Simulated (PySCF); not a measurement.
**BSiH5 (SMILES [H]B([H])[SiH3]): levels of theory compared**

Wanted: a comparison of 4 runs (B2PLYP/STO-6G, M06-2X/STO-6G, PBE/STO-6G, NEVPT2(2,2)/STO-6G) of BSiH5. 

The results are computed with PySCF 2.14.0.

**1. The system as given**

The species is BSiH5 (7 atoms), meant as a singlet with charge 0. As SMILES, `[H]B([H])[SiH3]`. The shape is that of a GFN2-xTB optimisation.

Bond lengths: B1–Si4 1.956 Å, B1–H2 1.170 Å, B1–H3 1.170 Å, Si4–H5 1.472 Å, Si4–H6 1.472 Å, Si4–H7 1.474 Å. Angles: B1–Si4–H5 115.1°, B1–Si4–H6 115.2°, B1–Si4–H7 111.4°, H2–B1–Si4 121.7°, H3–B1–Si4 121.7°, H5–Si4–H6 104.4°, H5–Si4–H7 104.9°, H6–Si4–H7 104.9°, H2–B1–H3 116.6°.

**2. The energy at B2PLYP/STO-6G (run 1)**

Input file calc.py:

```python
from pyscf import gto, dft, mp

mol = gto.M(
    atom='''
B    0.595540   1.038560   0.005960
H    1.765140   1.076930   0.027400
H    0.039220   2.066980  -0.048000
Si  -0.377680  -0.657970   0.018400
H   -1.713750  -0.605710   0.632990
H    0.300530  -1.764180   0.713070
H   -0.608990  -1.154610  -1.349820
''',
    charge=0,
    max_memory=1860,
    basis='sto-6g',
    verbose=3,
)

calc0 = dft.RKS(mol)
calc0.xc = '0.53*HF + 0.47*B88, 0.73*LYP'
calc0.conv_tol = 1e-10
calc0.grids.level = 5
calc0.kernel()
if not calc0.converged:
    calc0 = calc0.newton().run(calc0.mo_coeff, calc0.mo_occ)

pt = mp.MP2(calc0, frozen=6).run()
energy = calc0.e_tot + 0.27 * pt.e_corr
print('PT2 part  %.8f' % (0.27 * pt.e_corr))
print(f'total energy: {energy:.8f} hartree')
```

The run is started by

```bash
$ OMP_NUM_THREADS=1 python calc.py
```

The log of the run:

```text
converged SCF energy = -315.962256862717
E(RMP2) = -316.056036747747  E_corr = -0.0937798850298146
E(SCS-RMP2) = -316.071184596979  E_corr = -0.108927734262517
PT2 part  -0.02532057
total energy: -315.98757743 hartree
```

Run time: 3.6 s. Hardware: 1 thread of Arm Neoverse V1, shared host; peak memory 0.2 GiB.

**3. The energy at M06-2X/STO-6G (run 2)**

Input file input.py:

```python
from pyscf import gto, dft

mol = gto.M(
    atom='''
B        0.595540       1.038560       0.005960
H        1.765140       1.076930       0.027400
H        0.039220       2.066980      -0.048000
Si      -0.377680      -0.657970       0.018400
H       -1.713750      -0.605710       0.632990
H        0.300530      -1.764180       0.713070
H       -0.608990      -1.154610      -1.349820
''',
    basis='sto-6g',
    max_memory=1860,
    verbose=4,
    charge=0,
)

myscf = dft.RKS(mol)
myscf.xc = 'm06-2x'
myscf.grids.level = 5
myscf.conv_tol = 1e-10
myscf.kernel()
if not myscf.converged:
    myscf = myscf.newton().run(myscf.mo_coeff, myscf.mo_occ)

e_tot = myscf.e_tot
print('Final energy', e_tot)
```

The run is started by

```bash
$ OMP_NUM_THREADS=1 python input.py
```

The log of the run:

```text
PySCF version 2.14.0

[... 72 lines left out ...]
converged SCF energy = -316.137271450015
Final energy -316.1372714500154
```

Run time: 4.8 s. Hardware: 1 thread of Arm Neoverse V1, shared host; peak memory 0.21 GiB.

Run 3 isn't shown in full; the table further down has it.

**4. A single-point energy at NEVPT2(2,2)/STO-6G (run 4)**

Input file job.py:

```python
import numpy
from pyscf import gto, scf, mp, mcscf, mrpt

molecule = gto.Mole()
molecule.atom = '''
B      1.125407     1.962594     0.011263
H      3.335631     2.035103     0.051778
H      0.074115     3.906026    -0.090707
Si    -0.713712    -1.243383     0.034771
H     -3.238518    -1.144626     1.196178
H      0.567919    -3.333817     1.347507
H     -1.150824    -2.181897    -2.550790
'''
molecule.verbose = 3
molecule.unit = 'bohr'
molecule.basis = 'sto-6g'
molecule.max_memory = 1860
molecule.charge = 0
molecule.build()

calc0 = scf.RHF(molecule)
calc0.conv_tol = 1e-10
calc0.kernel()
if not calc0.converged:
    calc0 = calc0.newton().run(calc0.mo_coeff, calc0.mo_occ)

pt = mp.MP2(scf.addons.convert_to_uhf(calc0)).run()
noons, natorbs = mcscf.addons.make_natural_orbitals(pt)
print('natural occupations', numpy.round(noons[:40], 4))
cas = mcscf.CASSCF(calc0, 2, 2)
cas.fix_spin_(ss=0.0)
cas.natorb = True
cas.kernel(natorbs)
e_pt2 = mrpt.NEVPT(cas).kernel()
energy = cas.e_tot + e_pt2
print('Final energy', energy)
```

The run is started by

```bash
$ OMP_NUM_THREADS=1 python job.py
```

The log of the run:

```text
converged SCF energy = -315.3977353379
E(UMP2) = -315.475734323347  E_corr = -0.0779989854467491
E(SCS-UMP2) = -315.487543090341  E_corr = -0.0898077524404933
natural occupations [2.     1.9999 1.9999 1.9998 1.9998 1.9998 1.9925 1.9899 1.9894 1.9868
 1.9864 1.9852 0.0142 0.0126 0.0121 0.0096 0.0089 0.0088 0.0046]
CASSCF energy = -315.408282932692
CASCI E = -315.408282932692  E(CI) = -1.40874285306995  S^2 = 0.0000000
Sr    (-1)',   E = -0.00000000006178
Si    (+1)',   E = -0.00000000001059
Sijrs (0)  ,   E = -0.05439353813146
Sijr  (+1) ,   E = -0.00399395716222
Srsi  (-1) ,   E = -0.00362323353404
Srs   (-2) ,   E = -0.00144586941371
Sij   (+2) ,   E = -0.00056867929422
Sir   (0)' ,   E = -0.00566043131860
Nevpt2 Energy = -0.069685708926621
Final energy -315.47796864161825
```

Wall time 1.3 s (1 thread of Arm Neoverse V1, shared host); peak memory 0.12 GiB.

**5. Overview of the runs**

| run | level | frozen core orbitals | integration grid | energy (Eh) | dipole moment (D) of the reference | HOMO energy (eV) | LUMO energy (eV) | wall time |
| --- | --- | --- | --- | --- | --- | --- | --- | --- |
| 1 | B2PLYP/STO-6G | 6 | 5 | -315.987577 | 0.37 | -8.30 | 2.58 | 3.6 s |
| 2 | M06-2X/STO-6G | – | 5 | -316.137271 | 0.34 | -8.27 | 1.81 | 4.8 s |
| 3 | PBE/STO-6G | – | 5 | -315.976661 | 0.14 | -5.76 | -0.71 | 3.9 s |
| 4 | NEVPT2(2,2)/STO-6G | – | – | -315.477969 | 0.48 | -10.17 | 5.88 | 1.3 s |

**6. Summary of results**

| quantity | value |
| --- | --- |
| run 4: total energy | -315.47797 Eh |
| run 4: dipole moment (Hartree–Fock density) | 0.48 D |
| run 4: HOMO energy (Hartree–Fock orbitals) | -10.17 eV |
| run 4: LUMO energy (Hartree–Fock orbitals) | 5.88 eV |
| run 4: HOMO–LUMO gap (Hartree–Fock orbitals) | 16.05 eV |

**Reading.** Over runs 1, 2, 3 the dipole moment (its size) runs from 0.14 D (PBE/STO-6G) to 0.37 D (B2PLYP/STO-6G). A double hybrid's value is that of its SCF part. Over runs 1, 2, 3 the HOMO–LUMO gap runs from 5.05 eV (PBE/STO-6G) to 10.88 eV (B2PLYP/STO-6G). Totals of different functionals can't be ranked against each other. In runs 1, 2, 3, 4 the basis is minimal, so the values are rough. All runs together took 14 s, the longest 4.8 s.
